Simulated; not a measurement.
`CCCF` + `[SiH3]`• → `[CH2]CCF`• + SiH₄  (hydrogen abstraction from a C–H bond)

Program: an electronic-structure code. Geometries: PBE0-D4/def2-TZVP. ΔE: electronic, gas phase. CCSD(T)/CBS adds triple-zeta CCSD(T) − MP2 to the extrapolated MP2 energy (def2 sets, frozen cores). This one scheme is used for every species. No spin–orbit coupling; open shells (•) take unrestricted orbitals. One conformer a species, not always the lowest.

`CCCF`:

Cartesian coordinates in Å:
```
C -0.390 -1.016 -0.689
C 0.526 0.133 -0.304
C -0.001 0.951 0.846
F -0.105 0.169 1.988
H -0.538 -1.693 0.154
H 0.028 -1.593 -1.516
H -1.372 -0.649 -1.000
H 1.519 -0.244 -0.038
H 0.666 0.812 -1.153
H -1.001 1.344 0.630
H 0.665 1.786 1.082
```

`[SiH3]`•:

Z-matrix (Å, degrees):
```
Si
H 1 1.486
H 1 1.486 2 111.3
H 1 1.486 2 111.3 3 124.6
```

`[CH2]CCF`•:

```xyz
10

C     0.678   -0.218   -1.207
C     0.525    0.193    0.207
C    -0.900    0.119    0.707
F    -1.361   -1.185    0.641
H     1.513    0.134   -1.799
H     0.050   -0.998   -1.618
H     0.885    1.218    0.356
H     1.145   -0.438    0.865
H    -0.968    0.441    1.751
H    -1.567    0.734    0.095
```

SiH₄:

```xyz
5

Si    0.000    0.000    0.000
H    -0.847    0.830    0.893
H     0.043    0.613   -1.351
H    -0.572   -1.367   -0.095
H     1.376   -0.076    0.553
```

| species | CCSD/CBS(def2) energy (Eh) |
| --- | --- |
| `CCCF` | -218.13449 |
| `[SiH3]`• | -290.80455 |
| `[CH2]CCF`• | -217.46055 |
| SiH₄ | -291.45922 |

**Question.** Work out ΔE.

**Answer.** ΔE = (-217.46055) + (-291.45922) − (-218.13449) − (-290.80455) = 0.01927 Eh = +50.6 kJ/mol. CCSD(T)/CBS gives +53.5 kJ/mol.

**Question.** What do rigid-rotor, harmonic-oscillator terms from PBE0-D4/def2-TZVP frequencies (298.15 K, 1 bar) make of the CCSD(T)/CBS value? (Estimate.)

**Answer.** The program gave: ΔZPE = -13.4 kJ/mol, ΔH = +41.0 kJ/mol, ΔS = -2 J/(mol·K), ΔG = +41.6 kJ/mol. Open shells count their whole term as degenerate.

Largest T1 diagnostic among the species: 0.015.

At CCSD(T), def2-SVP lies +6.1 kJ/mol from the extrapolated value and def2-TZVPP +1.0 kJ/mol. From PBE to PBE0 (25 % exact exchange), in def2-TZVPP and without D4, ΔE moves by −3.4 kJ/mol.

Wall-clock times of runs on species here (4 to 11 atoms): PBE0-D4/def2-TZVPP single point (4 runs), 0.45 to 2.8 s each; CCSD(T)/def2-SVP single point (4 runs), 0.15 to 7.5 s each; PBE0-D4/def2-TZVP relaxation (4 runs), 2 to 17 s each; CCSD(T)/def2-TZVPP single point (4 runs), 1 s to 3.7 min each; PBE0-D4/def2-TZVP vibrational analysis (4 runs), 9 to 91 s each. They ran on 2 to 4 threads of various AMD EPYC, Arm Neoverse and Intel Xeon processors (where recorded). Some hosts were shared, and the program was a development build.
